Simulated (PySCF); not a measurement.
# CH3N (SMILES C[N]) at UMP2/pcJ-1

What is the vertical ionisation energy of CH3N at UMP2/pcJ-1? Input form: a Python script.

The results are computed with PySCF 2.14.0.

3 further runs of the same task are left out: 3 set aside as unsound or not needed.

## (1) The molecule

CH3N: 5 atoms, total charge 0, spin state triplet. As SMILES, `C[N]`. Geometry: relaxed at GFN2-xTB.

Bond lengths: C1–N2 1.350 Å, C1–H3 1.105 Å, C1–H4 1.105 Å, C1–H5 1.105 Å. Angles: N2–C1–H3 111.3°, N2–C1–H4 111.3°, N2–C1–H5 111.3°, H3–C1–H4 107.5°, H3–C1–H5 107.5°, H4–C1–H5 107.5°.

## (2) A single-point energy at UMP2/pcJ-1

Input file calc.py:

```python
from pyscf import gto, mp

system = gto.Mole()
system.atom = '''
C   -0.026140  -0.009290  -0.007100
N    1.205850   0.428790   0.326800
H   -0.811210   0.665380   0.379200
H   -0.148300  -0.068860  -1.103600
H   -0.220190  -1.016020   0.404710
'''
system.basis = 'pcj-1'
system.verbose = 4
system.max_memory = 1860
system.spin = 2
system.build()

mf = system.UHF()
mf.max_cycle = 100
mf.kernel()

pt = mp.MP2(mf, frozen=2).run()
e_final = pt.e_tot
print('E(%s) = %.9f' % ('MP2', e_final))
mf.analyze()
```

Run with:

```sh
$ OMP_NUM_THREADS=1 python calc.py
```

Log:

```text
PySCF version 2.14.0

[INPUT] num. atoms = 5
[INPUT] num. electrons = 16
[INPUT] charge = 0
[INPUT] spin (= nelec alpha-beta = 2S) = 2
[INPUT] symmetry False subgroup None
[INPUT] Mole.unit = angstrom
[INPUT] Symbol           X                Y                Z      unit          X                Y                Z       unit  Magmom
[INPUT]  1 C     -0.026140000000  -0.009290000000  -0.007100000000 AA   -0.049397440896  -0.017555555697  -0.013417055484 Bohr   0.0
[INPUT]  2 N      1.205850000000   0.428790000000   0.326800000000 AA    2.278726247307   0.810295664952   0.617562497508 Bohr   0.0
[INPUT]  3 H     -0.811210000000   0.665380000000   0.379200000000 AA   -1.532964729508   1.257385968763   0.716584146435 Bohr   0.0
[INPUT]  4 H     -0.148300000000  -0.068860000000  -1.103600000000 AA   -0.280246384273  -0.130126540938  -2.085501751070 Bohr   0.0
[INPUT]  5 H     -0.220190000000  -1.016020000000   0.404710000000 AA   -0.416098795368  -1.919999537081   0.764791059873 Bohr   0.0

nuclear repulsion = 31.4508343919403
number of shells = 40
number of NR pGTOs = 104
number of NR cGTOs = 84
basis = pcj-1
ecp = {}

******** <class 'pyscf.scf.uhf.UHF'> ********
method = UHF
initial guess = minao
damping factor = 0
level_shift factor = 0
DIIS = <class 'pyscf.scf.diis.CDIIS'>
diis_start_cycle = 1
diis_space = 8
diis_damp = 0
SCF conv_tol = 1e-09
SCF conv_tol_grad = None
SCF max_cycles = 100
direct_scf = True
direct_scf_tol = 1e-13
number electrons alpha = 9  beta = 7
Set gradient conv threshold to 3.16228e-05
init E= -93.8615966727531
[... the frontier-level lines of each cycle are left out ...]


cycle= 1 E= -93.9207579060649  delta_E= -0.0592  |g|= 0.265  |ddm|= 1.22
cycle= 2 E= -93.9824055672865  delta_E= -0.0616  |g|= 0.117  |ddm|= 0.249
cycle= 3 E= -93.9939626957675  delta_E= -0.0116  |g|= 0.0507  |ddm|= 0.114
cycle= 4 E= -93.9971646378348  delta_E= -0.0032  |g|= 0.0147  |ddm|= 0.0662
cycle= 5 E= -93.9974926996937  delta_E= -0.000328  |g|= 0.00461  |ddm|= 0.0264
cycle= 6 E= -93.9975214016988  delta_E= -2.87e-05  |g|= 0.0013  |ddm|= 0.00859
cycle= 7 E= -93.9975234633023  delta_E= -2.06e-06  |g|= 0.000453  |ddm|= 0.00231
cycle= 8 E= -93.9975236595797  delta_E= -1.96e-07  |g|= 0.000137  |ddm|= 0.000645
cycle= 9 E= -93.9975236869299  delta_E= -2.74e-08  |g|= 4.22e-05  |ddm|= 0.000278
cycle= 10 E= -93.9975236899913  delta_E= -3.06e-09  |g|= 1.11e-05  |ddm|= 0.000101
cycle= 11 E= -93.9975236902048  delta_E= -2.14e-10  |g|= 5.05e-06  |ddm|= 2.2e-05
Extra cycle  E= -93.9975236902375  delta_E= -3.27e-11  |g|= 3.44e-06  |ddm|= 5.94e-06
converged SCF energy = -93.9975236902375  <S^2> = 2.0221151  2S+1 = 3.0147074

******** <class 'pyscf.mp.ump2.UMP2'> ********
nocc = (np.int64(7), np.int64(5)), nmo = (82, 82)
frozen orbitals 2
E(UMP2) = -94.2597082871992  E_corr = -0.26218459696174
E(SCS-UMP2) = -94.2587917304306  E_corr = -0.261268040193137
E_corr(same-spin) = -0.0615617032626359
E_corr(oppo-spin) = -0.200622893699104
E(MP2) = -94.259708287
**** SCF Summaries ****
Total Energy =                         -93.997523690237500
Nuclear Repulsion Energy =              31.450834391940337
One-electron Energy =                 -188.798392966648379
Two-electron Energy =                   63.350034884470546
Two-electron Coulomb Energy =           76.233605694005675
DFT Exchange-Correlation Energy =      -12.883570809535129
**** MO energy ****
                             alpha | beta                alpha | beta
MO #1   energy= -15.6062471873043  | -15.5459267827336  occ= 1 | 1
MO #2   energy= -11.2549968163301  | -11.2616073494682  occ= 1 | 1
MO #3   energy= -1.24382089541105  | -1.10047627487514  occ= 1 | 1
MO #4   energy= -0.875515337638545 | -0.773619324838226 occ= 1 | 1
MO #5   energy= -0.655920408346527 | -0.582320247958058 occ= 1 | 1
MO #6   energy= -0.655917941642159 | -0.582314757272025 occ= 1 | 1
MO #7   energy= -0.562879398077106 | -0.488472484595359 occ= 1 | 1
MO #8   energy= -0.454145870099353 | 0.145557933977178  occ= 1 | 0
MO #9   energy= -0.454141084891556 | 0.145562115505984  occ= 1 | 0
MO #10  energy= 0.165247047650041  | 0.168136649426424  occ= 0 | 0
MO #11  energy= 0.222528590770112  | 0.237209533191816  occ= 0 | 0
MO #12  energy= 0.22253083942408   | 0.237211279652087  occ= 0 | 0
MO #13  energy= 0.302810094538744  | 0.322253275937801  occ= 0 | 0
MO #14  energy= 0.482528020523157  | 0.508097718148716  occ= 0 | 0
MO #15  energy= 0.482548947646895  | 0.508123636213893  occ= 0 | 0
MO #16  energy= 0.675506691233457  | 0.707630967973611  occ= 0 | 0
MO #17  energy= 0.743027208304321  | 0.765705439075473  occ= 0 | 0
MO #18  energy= 0.767608652177431  | 0.771627899146806  occ= 0 | 0
MO #19  energy= 0.767610155244956  | 0.771629557644676  occ= 0 | 0
MO #20  energy= 0.81756516007246   | 0.918184046699416  occ= 0 | 0
MO #21  energy= 0.817569723424128  | 0.978355922652696  occ= 0 | 0
MO #22  energy= 0.880389770154286  | 0.978357961503957  occ= 0 | 0
MO #23  energy= 1.03360788271016   | 1.03782879138146   occ= 0 | 0
MO #24  energy= 1.51644408911905   | 1.58254721930344   occ= 0 | 0
MO #25  energy= 1.56240431704094   | 1.58577033916931   occ= 0 | 0
MO #26  energy= 1.5624135176586    | 1.58578250388788   occ= 0 | 0
MO #27  energy= 1.99887063811538   | 2.03158017646179   occ= 0 | 0
MO #28  energy= 1.99888846245197   | 2.0315996637404    occ= 0 | 0
MO #29  energy= 2.12005154934593   | 2.13478096569006   occ= 0 | 0
MO #30  energy= 2.14923793712408   | 2.1687581240731    occ= 0 | 0
MO #31  energy= 2.16380834301822   | 2.23271462551982   occ= 0 | 0
MO #32  energy= 2.16381285988472   | 2.232723838495     occ= 0 | 0
MO #33  energy= 2.20142170596801   | 2.35319128570409   occ= 0 | 0
MO #34  energy= 2.20144185011694   | 2.35319859377092   occ= 0 | 0
MO #35  energy= 2.64434117805693   | 2.68220514894523   occ= 0 | 0
MO #36  energy= 2.6443790539932    | 2.68224164081375   occ= 0 | 0
MO #37  energy= 2.67619400470504   | 2.70250616731551   occ= 0 | 0
MO #38  energy= 2.99658107851992   | 3.03282221464902   occ= 0 | 0
MO #39  energy= 3.06580018897683   | 3.08480329135632   occ= 0 | 0
MO #40  energy= 3.06581195904989   | 3.08481623510612   occ= 0 | 0
MO #41  energy= 3.18620061490897   | 3.1996927416108    occ= 0 | 0
MO #42  energy= 3.29334478213474   | 3.30647633243259   occ= 0 | 0
MO #43  energy= 3.29335557567117   | 3.30648731999745   occ= 0 | 0
MO #44  energy= 3.64652880859177   | 3.66186283253244   occ= 0 | 0
MO #45  energy= 3.64654017642723   | 3.66187474841597   occ= 0 | 0
MO #46  energy= 3.97678333115415   | 3.99231606183838   occ= 0 | 0
MO #47  energy= 4.10691918080354   | 4.11662452237336   occ= 0 | 0
MO #48  energy= 4.37856102200507   | 4.40951066816261   occ= 0 | 0
MO #49  energy= 4.37859053401438   | 4.4095360664237    occ= 0 | 0
MO #50  energy= 4.61427969903081   | 4.71365632541138   occ= 0 | 0
MO #51  energy= 4.61430399867585   | 4.71367530763007   occ= 0 | 0
MO #52  energy= 5.41568268430673   | 5.44989088985338   occ= 0 | 0
MO #53  energy= 13.6929663122846   | 13.6879461592548   occ= 0 | 0
MO #54  energy= 18.110862255194    | 18.1303477832612   occ= 0 | 0
MO #55  energy= 18.2422657349366   | 18.2389438930879   occ= 0 | 0
MO #56  energy= 18.2422883697636   | 18.2389664902635   occ= 0 | 0
MO #57  energy= 18.527620033017    | 18.5581657030374   occ= 0 | 0
MO #58  energy= 21.6847400711503   | 21.692171299749    occ= 0 | 0
MO #59  energy= 21.7302774882521   | 21.7377106609275   occ= 0 | 0
MO #60  energy= 21.7302831771153   | 21.7377165214536   occ= 0 | 0
MO #61  energy= 21.8408978932766   | 21.8482274409785   occ= 0 | 0
MO #62  energy= 21.8409010710395   | 21.8482307758265   occ= 0 | 0
MO #63  energy= 21.8891509098409   | 21.8964004745521   occ= 0 | 0
MO #64  energy= 22.2631290283809   | 22.2701883712193   occ= 0 | 0
MO #65  energy= 22.2631370955115   | 22.2701962924245   occ= 0 | 0
MO #66  energy= 22.3982280299285   | 22.4051222860692   occ= 0 | 0
MO #67  energy= 25.6474017776384   | 25.6977164559087   occ= 0 | 0
MO #68  energy= 25.6474028733467   | 25.6977176343712   occ= 0 | 0
MO #69  energy= 25.9994046602157   | 26.0176729009687   occ= 0 | 0
MO #70  energy= 44.6214097180753   | 44.6192806194308   occ= 0 | 0
MO #71  energy= 44.6214110389879   | 44.6192819127215   occ= 0 | 0
MO #72  energy= 44.6874285725868   | 44.685405406628    occ= 0 | 0
MO #73  energy= 44.6874306911666   | 44.6854075799596   occ= 0 | 0
MO #74  energy= 44.6944093168537   | 44.6920558817377   occ= 0 | 0
MO #75  energy= 48.80536104544     | 48.8527786912656   occ= 0 | 0
MO #76  energy= 48.8053611043644   | 48.8527787419647   occ= 0 | 0
MO #77  energy= 48.839700675267    | 48.8685183455185   occ= 0 | 0
MO #78  energy= 48.8397008706387   | 48.8685185044788   occ= 0 | 0
MO #79  energy= 48.9038745709076   | 48.9263417832609   occ= 0 | 0
MO #80  energy= 221.706646305306   | 221.708802951566   occ= 0 | 0
MO #81  energy= 221.706665106764   | 221.708821797754   occ= 0 | 0
MO #82  energy= 221.831436956256   | 221.833591750517   occ= 0 | 0
MO #83  energy= 275.887965166355   | 275.886491371271   occ= 0 | 0
MO #84  energy= 383.562052627911   | 383.567504200126   occ= 0 | 0

To work with the spin densities directly, `use mulliken_meta_spin()` only printing them here.

 ** Mulliken spin pop alpha/beta on meta-lowdin orthogonal AOs **
 ** Mulliken Spin Density (per AO)  **
spin_pop of  0 C 1s        0.00000
spin_pop of  0 C 2s       -0.03232
spin_pop of  0 C 3s       -0.00010
spin_pop of  0 C 4s       -0.00002
spin_pop of  0 C 5s        0.00002
spin_pop of  0 C 2px      -0.06588
spin_pop of  0 C 2py      -0.05839
spin_pop of  0 C 2pz      -0.05794
spin_pop of  0 C 3px      -0.00028
spin_pop of  0 C 3py       0.00065
spin_pop of  0 C 3pz       0.00070
spin_pop of  0 C 4px      -0.00000
spin_pop of  0 C 4py       0.00001
spin_pop of  0 C 4pz       0.00001
spin_pop of  0 C 5px      -0.00001
spin_pop of  0 C 5py      -0.00000
spin_pop of  0 C 5pz       0.00000
spin_pop of  0 C 3dxy      0.00051
spin_pop of  0 C 3dyz      0.00008
spin_pop of  0 C 3dz^2     0.00026
spin_pop of  0 C 3dxz      0.00051
spin_pop of  0 C 3dx2-y2    0.00028
spin_pop of  0 C 4dxy      0.00038
spin_pop of  0 C 4dyz      0.00006
spin_pop of  0 C 4dz^2     0.00020
spin_pop of  0 C 4dxz      0.00038
spin_pop of  0 C 4dx2-y2    0.00021
spin_pop of  1 N 1s       -0.00001
spin_pop of  1 N 2s        0.05876
spin_pop of  1 N 3s       -0.00137
spin_pop of  1 N 4s       -0.00025
spin_pop of  1 N 5s       -0.00014
spin_pop of  1 N 2px       0.17405
spin_pop of  1 N 2py       0.83945
spin_pop of  1 N 2pz       0.87980
spin_pop of  1 N 3px      -0.00142
spin_pop of  1 N 3py       0.00344
spin_pop of  1 N 3pz       0.00374
spin_pop of  1 N 4px       0.00002
spin_pop of  1 N 4py       0.00001
spin_pop of  1 N 4pz       0.00001
spin_pop of  1 N 5px      -0.00002
spin_pop of  1 N 5py       0.00003
spin_pop of  1 N 5pz       0.00004
spin_pop of  1 N 3dxy      0.00027
spin_pop of  1 N 3dyz      0.00008
spin_pop of  1 N 3dz^2     0.00007
spin_pop of  1 N 3dxz      0.00032
spin_pop of  1 N 3dx2-y2    0.00022
spin_pop of  1 N 4dxy      0.00009
spin_pop of  1 N 4dyz      0.00003
spin_pop of  1 N 4dz^2     0.00002
spin_pop of  1 N 4dxz      0.00012
spin_pop of  1 N 4dx2-y2    0.00007
spin_pop of  2 H 1s        0.08379
spin_pop of  2 H 2s        0.00026
spin_pop of  2 H 3s        0.00004
spin_pop of  2 H 4s        0.00009
spin_pop of  2 H 2px      -0.00002
spin_pop of  2 H 2py       0.00010
spin_pop of  2 H 2pz       0.00005
spin_pop of  2 H 3px      -0.00002
spin_pop of  2 H 3py       0.00008
spin_pop of  2 H 3pz       0.00004
spin_pop of  3 H 1s        0.08379
spin_pop of  3 H 2s        0.00026
spin_pop of  3 H 3s        0.00004
spin_pop of  3 H 4s        0.00009
spin_pop of  3 H 2px      -0.00000
spin_pop of  3 H 2py       0.00003
spin_pop of  3 H 2pz       0.00011
spin_pop of  3 H 3px      -0.00000
spin_pop of  3 H 3py       0.00002
spin_pop of  3 H 3pz       0.00009
spin_pop of  4 H 1s        0.08380
spin_pop of  4 H 2s        0.00026
spin_pop of  4 H 3s        0.00004
spin_pop of  4 H 4s        0.00009
spin_pop of  4 H 2px      -0.00001
spin_pop of  4 H 2py       0.00008
spin_pop of  4 H 2pz       0.00006
spin_pop of  4 H 3px      -0.00001
spin_pop of  4 H 3py       0.00007
spin_pop of  4 H 3pz       0.00004
 ** Mulliken Spin Density (per atom)  **
spin density of  0 C =     -0.21068
spin density of  1 N =      1.95741
spin density of  2 H =      0.08442
spin density of  3 H =      0.08442
spin density of  4 H =      0.08442
 ** Mulliken pop alpha/beta on meta-lowdin orthogonal AOs **
 ** Mulliken pop       alpha | beta **
pop of  0 C 1s        0.99999 | 0.99998
pop of  0 C 2s        0.48254 | 0.51485
pop of  0 C 3s        0.00171 | 0.00181
pop of  0 C 4s        0.00012 | 0.00014
pop of  0 C 5s        0.00036 | 0.00034
pop of  0 C 2px       0.44516 | 0.51103
pop of  0 C 2py       0.51631 | 0.57470
pop of  0 C 2pz       0.52063 | 0.57856
pop of  0 C 3px       0.00612 | 0.00640
pop of  0 C 3py       0.00180 | 0.00116
pop of  0 C 3pz       0.00154 | 0.00084
pop of  0 C 4px       0.00009 | 0.00009
pop of  0 C 4py       0.00009 | 0.00009
pop of  0 C 4pz       0.00009 | 0.00009
pop of  0 C 5px       0.00002 | 0.00003
pop of  0 C 5py       0.00002 | 0.00002
pop of  0 C 5pz       0.00002 | 0.00001
pop of  0 C 3dxy      0.00103 | 0.00052
pop of  0 C 3dyz      0.00044 | 0.00037
pop of  0 C 3dz^2     0.00095 | 0.00068
pop of  0 C 3dxz      0.00077 | 0.00026
pop of  0 C 3dx2-y2    0.00097 | 0.00068
pop of  0 C 4dxy      0.00077 | 0.00039
pop of  0 C 4dyz      0.00033 | 0.00027
pop of  0 C 4dz^2     0.00071 | 0.00051
pop of  0 C 4dxz      0.00057 | 0.00019
pop of  0 C 4dx2-y2    0.00072 | 0.00051
pop of  1 N 1s        0.99998 | 0.99999
pop of  1 N 2s        0.87866 | 0.81990
pop of  1 N 3s        0.00342 | 0.00479
pop of  1 N 4s        0.00053 | 0.00078
pop of  1 N 5s        0.00044 | 0.00058
pop of  1 N 2px       0.74919 | 0.57514
pop of  1 N 2py       0.94361 | 0.10416
pop of  1 N 2pz       0.95540 | 0.07559
pop of  1 N 3px       0.00098 | 0.00241
pop of  1 N 3py       0.00399 | 0.00055
pop of  1 N 3pz       0.00417 | 0.00044
pop of  1 N 4px       0.00004 | 0.00003
pop of  1 N 4py       0.00001 | 0.00000
pop of  1 N 4pz       0.00001 | 0.00000
pop of  1 N 5px       0.00003 | 0.00005
pop of  1 N 5py       0.00005 | 0.00001
pop of  1 N 5pz       0.00005 | 0.00001
pop of  1 N 3dxy      0.00092 | 0.00065
pop of  1 N 3dyz      0.00013 | 0.00005
pop of  1 N 3dz^2     0.00047 | 0.00040
pop of  1 N 3dxz      0.00074 | 0.00041
pop of  1 N 3dx2-y2    0.00112 | 0.00090
pop of  1 N 4dxy      0.00037 | 0.00028
pop of  1 N 4dyz      0.00005 | 0.00002
pop of  1 N 4dz^2     0.00019 | 0.00017
pop of  1 N 4dxz      0.00029 | 0.00017
pop of  1 N 4dx2-y2    0.00046 | 0.00040
pop of  2 H 1s        0.48422 | 0.40043
pop of  2 H 2s        0.00380 | 0.00354
pop of  2 H 3s        0.00134 | 0.00130
pop of  2 H 4s        0.00015 | 0.00006
pop of  2 H 2px       0.00017 | 0.00019
pop of  2 H 2py       0.00016 | 0.00007
pop of  2 H 2pz       0.00008 | 0.00002
pop of  2 H 3px       0.00015 | 0.00016
pop of  2 H 3py       0.00014 | 0.00006
pop of  2 H 3pz       0.00006 | 0.00002
pop of  3 H 1s        0.48423 | 0.40043
pop of  3 H 2s        0.00380 | 0.00354
pop of  3 H 3s        0.00134 | 0.00130
pop of  3 H 4s        0.00015 | 0.00006
pop of  3 H 2px       0.00003 | 0.00004
pop of  3 H 2py       0.00004 | 0.00001
pop of  3 H 2pz       0.00034 | 0.00023
pop of  3 H 3px       0.00002 | 0.00003
pop of  3 H 3py       0.00003 | 0.00001
pop of  3 H 3pz       0.00030 | 0.00021
pop of  4 H 1s        0.48423 | 0.40043
pop of  4 H 2s        0.00380 | 0.00354
pop of  4 H 3s        0.00134 | 0.00130
pop of  4 H 4s        0.00015 | 0.00006
pop of  4 H 2px       0.00004 | 0.00005
pop of  4 H 2py       0.00029 | 0.00020
pop of  4 H 2pz       0.00008 | 0.00003
pop of  4 H 3px       0.00003 | 0.00003
pop of  4 H 3py       0.00025 | 0.00019
pop of  4 H 3pz       0.00007 | 0.00003
In total             9.00000 | 7.00000
 ** Mulliken atomic charges   ( Nelec_alpha | Nelec_beta ) **
charge of  0C =     -0.17841  (     2.98387      3.19454 )
charge of  1N =     -0.13320  (     4.54531      2.58789 )
charge of  2H =      0.10387  (     0.49027      0.40585 )
charge of  3H =      0.10387  (     0.49028      0.40586 )
charge of  4H =      0.10387  (     0.49028      0.40585 )
Dipole moment(X, Y, Z, Debye): -1.96799, -0.69978, -0.53335
```

It took 2 s on 1 thread of Arm Neoverse V2, shared host; peak memory 0.19 GiB.

(Part 1 of 2 ends here.)
